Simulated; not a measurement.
Born–Oppenheimer molecular dynamics of F₂H₂Si (5 atoms, charge 0, multiplicity 1). It goes on from the last frame of an earlier run, with new velocities.

The calculation used RKS PBE-D4/def2-SVP.

```json
{"ensemble": "NVT, Nosé–Hoover chain", "time step": "0.5 fs", "steps asked": "250", "set temperature": "700 K", "thermostat": "time constant 50 fs, chain length 3", "seed": "770151"}
```

Frames 5 fs apart, positions in Å, forces in eV/Å.

Velocities at 15 fs (Å/ps):

```
Si -4.79 0.14 3.98
H -17.93 7.32 -37.23
F 10.55 -0.53 -3.92
F -1.74 -0.08 0.49
H -14.80 0.10 -9.10
```

```xyz
5
Properties=species:S:1:pos:R:3:forces:R:3 time_fs=15 energy_less_start_eV=-0.014 T=754
Si -0.022 -0.046 0.029 -0.05 0.23 -1.04
H 0.004 0.033 1.482 0.01 0.12 0.75
F 1.507 0.020 -0.545 -0.21 -0.13 0.09
F -0.738 1.335 -0.545 0.14 -1.02 0.25
H -0.646 -1.378 -0.424 0.11 0.80 -0.05
5
Properties=species:S:1:pos:R:3:forces:R:3 time_fs=20 energy_less_start_eV=0.034 T=643
Si -0.043 -0.044 0.040 1.72 0.84 -1.62
H -0.078 0.086 1.489 0.17 -0.04 0.72
F 1.554 0.016 -0.563 -2.01 -0.23 0.89
F -0.746 1.329 -0.541 0.11 -0.68 0.11
H -0.701 -1.287 -0.471 0.02 0.12 -0.10
5
Properties=species:S:1:pos:R:3:forces:R:3 time_fs=25 energy_less_start_eV=0.217 T=187
Si -0.051 -0.035 0.038 2.46 1.15 0.66
H -0.120 0.126 1.640 0.30 -0.37 -1.60
F 1.578 0.009 -0.569 -2.57 -0.23 1.15
F -0.752 1.314 -0.536 -0.04 0.05 -0.07
H -0.758 -1.172 -0.546 -0.14 -0.60 -0.15
5
Properties=species:S:1:pos:R:3:forces:R:3 time_fs=30 energy_less_start_eV=0.095 T=516
Si -0.039 -0.018 0.038 1.57 -0.78 -1.91
H -0.095 0.088 1.494 0.24 -0.17 0.61
F 1.570 0.000 -0.562 -2.19 -0.13 1.02
F -0.760 1.299 -0.532 -0.22 0.79 -0.23
H -0.825 -1.159 -0.637 0.61 0.29 0.51
5
Properties=species:S:1:pos:R:3:forces:R:3 time_fs=35 energy_less_start_eV=-0.037 T=883
Si -0.013 -0.005 0.024 0.54 -0.75 -1.17
H -0.013 0.006 1.473 0.11 0.02 0.85
F 1.534 -0.012 -0.541 -0.60 0.05 0.33
F -0.770 1.294 -0.530 -0.22 0.99 -0.15
H -0.774 -1.109 -0.630 0.16 -0.30 0.15
5
Properties=species:S:1:pos:R:3:forces:R:3 time_fs=40 energy_less_start_eV=0.123 T=516
Si 0.017 0.001 0.001 -1.88 -0.37 2.63
H 0.093 -0.068 1.613 -0.17 0.27 -1.61
F 1.492 -0.023 -0.517 2.32 0.22 -0.88
F -0.783 1.300 -0.530 0.05 0.49 0.05
H -0.687 -1.131 -0.590 -0.32 -0.62 -0.20
5
Properties=species:S:1:pos:R:3:forces:R:3 time_fs=45 energy_less_start_eV=0.181 T=391
Si 0.032 0.004 -0.004 -4.22 -1.17 0.66
H 0.163 -0.083 1.456 -0.28 0.32 0.57
F 1.477 -0.032 -0.502 3.99 0.31 -1.67
F -0.796 1.313 -0.529 0.36 -0.20 0.22
H -0.651 -1.260 -0.577 0.16 0.73 0.23
5
Properties=species:S:1:pos:R:3:forces:R:3 time_fs=50 energy_less_start_eV=0.049 T=761
Si 0.015 -0.003 -0.004 -1.62 -0.19 -0.21
H 0.173 -0.022 1.428 -0.28 0.25 1.15
F 1.509 -0.037 -0.507 1.81 0.34 -0.99
F -0.804 1.325 -0.526 0.42 -0.53 0.18
H -0.598 -1.260 -0.526 -0.32 0.13 -0.13
5
Properties=species:S:1:pos:R:3:forces:R:3 time_fs=55 energy_less_start_eV=0.099 T=703
Si -0.018 -0.010 -0.003 1.71 0.88 1.93
H 0.114 0.093 1.613 -0.33 -0.12 -1.71
F 1.565 -0.038 -0.525 -1.17 0.24 0.12
F -0.808 1.330 -0.520 0.32 -0.50 -0.02
H -0.619 -1.235 -0.503 -0.52 -0.50 -0.33
5
Properties=species:S:1:pos:R:3:forces:R:3 time_fs=60 energy_less_start_eV=0.129 T=690
Si -0.039 -0.013 0.011 1.96 -0.30 -0.98
H -0.020 0.189 1.480 0.10 -0.28 0.20
F 1.609 -0.036 -0.542 -2.70 0.09 0.77
F -0.808 1.329 -0.515 0.22 -0.28 -0.29
H -0.739 -1.282 -0.537 0.43 0.76 0.29
5
Properties=species:S:1:pos:R:3:forces:R:3 time_fs=65 energy_less_start_eV=0.272 T=356
Si -0.043 -0.017 0.017 2.23 0.43 -2.01
H -0.143 0.234 1.418 0.36 -0.26 1.48
F 1.622 -0.033 -0.551 -3.05 -0.01 1.04
F -0.805 1.324 -0.513 0.21 -0.04 -0.49
H -0.787 -1.193 -0.524 0.25 -0.12 -0.03
5
Properties=species:S:1:pos:R:3:forces:R:3 time_fs=70 energy_less_start_eV=0.265 T=424
Si -0.029 -0.016 0.010 1.65 1.37 1.46
H -0.182 0.209 1.615 0.59 -0.56 -1.64
F 1.597 -0.030 -0.547 -2.41 -0.01 0.88
F -0.800 1.319 -0.517 0.28 0.05 -0.35
H -0.786 -1.133 -0.520 -0.11 -0.85 -0.34
```

Of the whole run (125 fs, mean temperature of the second half 894 K): The conserved energy stayed within 0.65 meV per atom of its start (net change 0.65 meV per atom), so the integration is sound. The mean temperature of the second half is 28 % above the set value. A run of 0.12 ps of so small a system gives no equilibrium averages.

Run time: 4.4 min on 1 thread of Arm Neoverse V1, on a shared host, peak memory 0.091 GiB.
